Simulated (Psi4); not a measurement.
# CH3O (SMILES [CH2]O) at 3 levels

Wanted: a comparison of 3 runs (UHF/def2-TZVP, UB3LYP/6-31G*, UO3LYP/cc-pVTZ-DK) of CH3O. 

The calculation is run with Psi4 1.11.

2 further runs of the same task are left out: 1 that didn't finish, 1 set aside as unsound or not needed.

### Step 1. The structure to begin with

CH3O: 5 atoms, total charge 0, spin state doublet. SMILES: `[CH2]O`. The shape is that of a PBE0-D4/def2-TZVP optimisation. This is one conformer, not always the lowest.

Bond lengths: C1–O2 1.357 Å, C1–H3 1.080 Å, C1–H4 1.084 Å, O2–H5 0.960 Å. Angles: C1–O2–H5 109.6°, O2–C1–H3 113.9°, O2–C1–H4 119.2°, H3–C1–H4 121.2°.

### Step 2. Energy and forces at UHF/def2-TZVP (run 1)

job.inp reads:

```
memory 1.6 GB

molecule molecule1 {
  0 2
  C     -0.327200    -0.313600     0.020200
  O      0.269400     0.900700     0.120200
  H     -1.375200    -0.266500    -0.236200
  H      0.274300    -1.179600    -0.230000
  H      1.208500     0.785300     0.284400
  symmetry c1
}

set basis def2-TZVP
set reference uhf
set puream true
set e_convergence 1e-09
set d_convergence 1e-08
set scf_type pk
set maxiter 200

e_tot, wfn = gradient("hf", return_wfn=True)
oeprop(wfn, "QUADRUPOLE", "LOWDIN_CHARGES", "WIBERG_LOWDIN_INDICES")
```

Started as:

```sh
$ psi4 -n 1 job.inp job.out
```

job.out:

```text
[...]
  Running in c1 symmetry.
[...]
  Nuclear repulsion =   35.444448525941397
[...]
  Multiplicity = 2
[...]
  Nalpha       = 9
  Nbeta        = 8
[...]
    Number of basis functions: 80
[...]
   @UHF iter   1:  -114.40585115103440   -6.68129e-01   4.30168e-03 ADIIS/DIIS
[...]
   @UHF iter  14:  -114.46603810896022   -6.11067e-12   7.19940e-09 DIIS
[...]
   @S^2 Observed:                7.621290502E-01
[...]
  @UHF Final Energy:  -114.46603810896022
   => Energetics <=
    Nuclear Repulsion Energy =             35.4444485259413966
    One-Electron Energy =                -226.3907560191692596
    Two-Electron Energy =                  76.4802693842676433
    Total Energy =                       -114.4660381089602197
  UHF NO Occupations:
  HONO-2 :    7  A 1.9985012
  HONO-1 :    8  A 1.9965863
[...]
  -Total Gradient:
     Atom            X                  Y                   Z
    ------   -----------------  -----------------  -----------------
       1        0.004095802278     0.001891394722    -0.001174679310
       2       -0.020950425715     0.007897326306    -0.001914369208
       3       -0.007002728779     0.000956144568    -0.000257047006
       4        0.003728211630    -0.006329195924     0.000192769673
       5        0.020129140585    -0.004415669671     0.003153325852
[...]
 Multipole Moments:
 ------------------------------------------------------------------------------------
     Multipole            Electronic (a.u.)      Nuclear  (a.u.)        Total (a.u.)
 ------------------------------------------------------------------------------------
 L = 1.  Multiply by 2.5417464519 to convert [e a0] to [Debye]
 Dipole X            :          0.4285816            0.0575651            0.4861467
 Dipole Y            :          1.1016395           -1.5213435           -0.4197040
 Dipole Z            :          0.2846743           -0.3498463           -0.0651720
 Magnitude           :                                                    0.6455520
 L = 2.  Multiply by 1.3450342976 to convert [e a0^2] to [Debye ang]
 Quadrupole XX       :        -23.4321955           16.5862830           -6.8459126
 Quadrupole XY       :        -12.0739537           12.3744007            0.3004470
[...]
```

Run time: 3.6 s. Hardware: 1 thread of Intel Xeon 6975P-C (Granite Rapids), shared host; peak memory 0.27 GiB.

### Step 3. Energy and gradient at UB3LYP/6-31G(d) (spherical functions) (run 2)

calc.dat reads:

```
memory 1600 MB

molecule {
  0 2
  C     -0.327200    -0.313600     0.020200
  O      0.269400     0.900700     0.120200
  H     -1.375200    -0.266500    -0.236200
  H      0.274300    -1.179600    -0.230000
  H      1.208500     0.785300     0.284400
  symmetry c1
  no_reorient
  no_com
}

set reference uks
set puream true
set e_convergence 1e-09
set d_convergence 1e-08
set scf_type pk
set dft_radial_points 99
set dft_spherical_points 590
set maxiter 200

result, w = gradient('b3lyp/6-31G*', return_wfn=True)
oeprop(w, 'LOWDIN_CHARGES', 'WIBERG_LOWDIN_INDICES', 'MAYER_INDICES')
print_variables()
```

Started as:

```sh
$ psi4 -i calc.dat -o calc.out -n 1
```

calc.out:

```text
[...]
  Running in c1 symmetry.
[...]
  Nuclear repulsion =   35.444448525941397
[...]
  Multiplicity = 2
[...]
  Nalpha       = 9
  Nbeta        = 8
[...]
    Number of basis functions: 34
[...]
   @UKS iter   1:  -114.92931621400257   -2.80094e-01   1.50264e-02 DIIS/ADIIS
[...]
   @UKS iter  12:  -115.04950794314801   -9.94760e-14   1.93004e-09 DIIS
[...]
   @S^2 Observed:                7.531240113E-01
[...]
  @UKS Final Energy:  -115.04950794314801
   => Energetics <=
    Nuclear Repulsion Energy =             35.4444485259413966
    One-Electron Energy =                -226.5173824604366359
    Two-Electron Energy =                  88.2582705892545505
    DFT Exchange-Correlation Energy =     -12.2348445979073297
    Empirical Dispersion Energy =           0.0000000000000000
    VV10 Nonlocal Energy =                  0.0000000000000000
    Total Energy =                       -115.0495079431480150
[...]
 Multipole Moments:
 ------------------------------------------------------------------------------------
     Multipole            Electronic (a.u.)      Nuclear  (a.u.)        Total (a.u.)
 ------------------------------------------------------------------------------------
 L = 1.  Multiply by 2.5417464519 to convert [e a0] to [Debye]
 Dipole X            :         -0.0307767            0.5661619            0.5353852
 Dipole Y            :         -9.1049341            8.8121709           -0.2927633
 Dipole Z            :         -1.7590236            1.7026432           -0.0563803
 Magnitude           :                                                    0.6128021
[...]
  -Total Gradient:
     Atom            X                  Y                   Z
    ------   -----------------  -----------------  -----------------
       1        0.002784415163     0.007693461530    -0.002866293207
       2        0.004215367849    -0.010373636813     0.001646107436
       3        0.001389474187    -0.000398706832     0.001237226617
       4       -0.000602756644     0.001934950203     0.001605829670
       5       -0.007786905516     0.001143951762    -0.001623054892
[...]
```

It took 7.5 s on 1 thread of Intel Xeon 6975P-C (Granite Rapids), shared host; peak memory 0.49 GiB.

### Step 4. Energy and one-electron properties at UO3LYP/cc-pVTZ-DK (DKH2, density fitting) (run 3)

ch3o.in reads:

```
memory 1.6 GB

molecule mol {
  0 2
  C     -0.327200    -0.313600     0.020200
  O      0.269400     0.900700     0.120200
  H     -1.375200    -0.266500    -0.236200
  H      0.274300    -1.179600    -0.230000
  H      1.208500     0.785300     0.284400
  no_reorient
  no_com
}

set {
  reference uks
  scf_type mem_df
  relativistic dkh
  dkh_order 2
}

energy_value, wavefunction = energy('o3lyp/cc-pVTZ-DK', return_wfn=True)
oeprop(wavefunction, 'QUADRUPOLE', 'MBIS_CHARGES', 'MULLIKEN_CHARGES', 'NO_OCCUPATIONS', title='O3LYP')
print_variables()
```

Started as:

```sh
$ psi4 -i ch3o.in -o ch3o.out -n 1
```

ch3o.out:

```text
[...]
  Running in c1 symmetry.
[...]
  Nuclear repulsion =   35.444448525941397
[...]
  Multiplicity = 2
[...]
  Nalpha       = 9
  Nbeta        = 8
[...]
    Number of basis functions: 102
[...]
   @DF-UKS iter   1:  -114.96981130063688   -2.89847e-01   6.02073e-03 ADIIS/DIIS
[...]
   @DF-UKS iter   9:  -115.13434059457958   -9.42049e-09   2.42411e-07 DIIS
[...]
   @S^2 Observed:                7.538903048E-01
[...]
  @DF-UKS Final Energy:  -115.13434059457958
   => Energetics <=
    Nuclear Repulsion Energy =             35.4444485259413966
    One-Electron Energy =                -226.6293241475296441
    Two-Electron Energy =                  89.4658746804078078
    DFT Exchange-Correlation Energy =     -13.4153396533991387
    Empirical Dispersion Energy =           0.0000000000000000
    VV10 Nonlocal Energy =                  0.0000000000000000
    Total Energy =                       -115.1343405945795837
[...]
 Multipole Moments:
 ------------------------------------------------------------------------------------
     Multipole            Electronic (a.u.)      Nuclear  (a.u.)        Total (a.u.)
 ------------------------------------------------------------------------------------
 L = 1.  Multiply by 2.5417464519 to convert [e a0] to [Debye]
 Dipole X            :         -0.0532845            0.5661619            0.5128775
 Dipole Y            :         -9.0450236            8.8121709           -0.2328527
 Dipole Z            :         -1.7574456            1.7026432           -0.0548024
 Magnitude           :                                                    0.5659214
 L = 2.  Multiply by 1.3450342976 to convert [e a0^2] to [Debye ang]
 Quadrupole XX       :        -23.5804731           16.6049433           -6.9755298
 Quadrupole XY       :        -12.0540984           12.6730296            0.6189312
[...]
  Mulliken Charges: (a.u.)
   Center  Symbol    Alpha    Beta     Spin     Total
       1     C     3.52634  2.63563  0.89071 -0.16198
       2     O     4.18676  4.03647  0.15029 -0.22323
       3     H     0.43647  0.45541 -0.01894  0.10811
       4     H     0.45731  0.47510 -0.01779  0.06759
       5     H     0.39311  0.39738 -0.00428  0.20951
   Total alpha =  9.00000, Total beta =  8.00000, Total charge = -0.00000
[...]
```

It took 7.5 s on 1 thread of Intel Xeon 6975P-C (Granite Rapids), shared host; peak memory 0.54 GiB.

Atomic charges (e):

| atom | MBIS | Mulliken |
| --- | --- | --- |
| C1 | -0.248 | -0.162 |
| O2 | -0.449 | -0.223 |
| H3 | +0.148 | +0.108 |
| H4 | +0.118 | +0.068 |
| H5 | +0.431 | +0.210 |

### Step 5. All runs side by side

| run | level | integration grid | task | energy (Eh) | dipole moment (D) | HOMO energy (eV) | LUMO energy (eV) | wall time |
| --- | --- | --- | --- | --- | --- | --- | --- | --- |
| 1 | UHF/def2-TZVP | – | gradient | -114.466038 | 1.64 | -9.13 | 3.76 | 3.6 s |
| 2 | UB3LYP/6-31G* (spherical functions) | 99 radial × 590 angular | gradient | -115.049508 | 1.56 | -4.43 | -0.23 | 7.5 s |
| 3 | UO3LYP/cc-pVTZ-DK (DKH2, density fitting) | 75 radial × 302 angular | properties | -115.134341 | 1.44 | -4.19 | -1.00 | 7.5 s |

### Step 6. What came out

```
                                 quantity          value
                      run 3: total energy  -115.13434 Eh
                     run 3: dipole moment         1.44 D
run 3: HOMO energy (highest over α and β)       -4.19 eV
 run 3: LUMO energy (lowest over α and β)       -1.00 eV
                              run 3: ⟨S²⟩          0.754
```

**Reading.** The dipole moment (its size) runs from 1.44 D (UO3LYP/cc-pVTZ-DK) to 1.64 D (UHF/def2-TZVP). The two ends differ in method and basis and Hamiltonian. Totals of different functionals can't be ranked against each other. All runs together took 19 s, the longest 7.5 s.
